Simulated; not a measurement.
Spectroscopic constants of SH, multiplicity 2 (the spin of the measured ground state).

D_e counts from the fitted minimum to each atom's lowest state at the same level, without counterpoise.

Cores are frozen in the correlated methods.

Run with an electronic-structure code (Gaussian basis) for Hartree–Fock, density functionals and correlated methods.

PBE/def2-TZVPP gives 3.815 eV for the bond energy D_e.

Problem. Predict the shift from PBE, with its sign, for: r2SCAN/def2-TZVPP, B3LYP/def2-TZVPP, wB97M-V/def2-TZVPP, B2PLYP/def2-TZVPP, CCSD(T)/def2-QZVPP.

Solution. r2SCAN/def2-TZVPP 0.028; B3LYP/def2-TZVPP 0.005; wB97M-V/def2-TZVPP 0.037; B2PLYP/def2-TZVPP -0.067; CCSD(T)/def2-QZVPP -0.065 eV. 3 of 5 lie above PBE; the widest gap is to B2PLYP/def2-TZVPP.

The program is a code for electronic structure.
